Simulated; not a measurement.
## hcp Os: surface energy of the (11-20) face by level of theory

No measured value is used here.

```csv
level (code),value (J/m²)
LDA,…
PBE,4.12
r²SCAN,4.44
```

Problem. What belongs in the gaps?

Solution. 
- LDA, value (J/m²): 4.78

Density-functional levels without +SOC have no spin–orbit coupling. Computed faces are unreconstructed. Each level is taken at its own relaxed cell. The program's density-functional and Hartree–Fock values are scalar-relativistic unless marked +SOC, with PAW data made under PBE.
